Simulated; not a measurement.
# Cohesive energy of 1T (CdI2-type) HfSe2 at several levels of theory

No measured value is used here.

| level (code) | value (eV/atom) | cell (Å³/atom) |
|---|---|---|
| LDA | 6.18 | 23.26 |
| PBE | … | 28.86 |
| PBEsol | 5.68 | 24.57 |
| r²SCAN | … | 26.54 |
| HSE06 | 5.17 | 28.06 |
| PBE0 | 5.17 | 28.02 |

Q: Some entries are withheld; supply them.

A: 
- PBE, value (eV/atom): 5.23
- r²SCAN, value (eV/atom): 5.36

Density-functional levels without +SOC have no spin–orbit coupling, which shifts binding energies of heavy elements. LDA, PBE, PBEsol, r²SCAN, HSE06, PBE0: the cell comes from a level without a dispersion term, which matters for the spacing of layers, chains or molecules. HSE06, PBE0: the free atom's electronic state is in doubt. Each level is taken at its own relaxed cell. Cutoffs and k meshes differ between the levels. The program's density-functional and Hartree–Fock values are scalar-relativistic unless marked +SOC, with PAW data made under PBE.
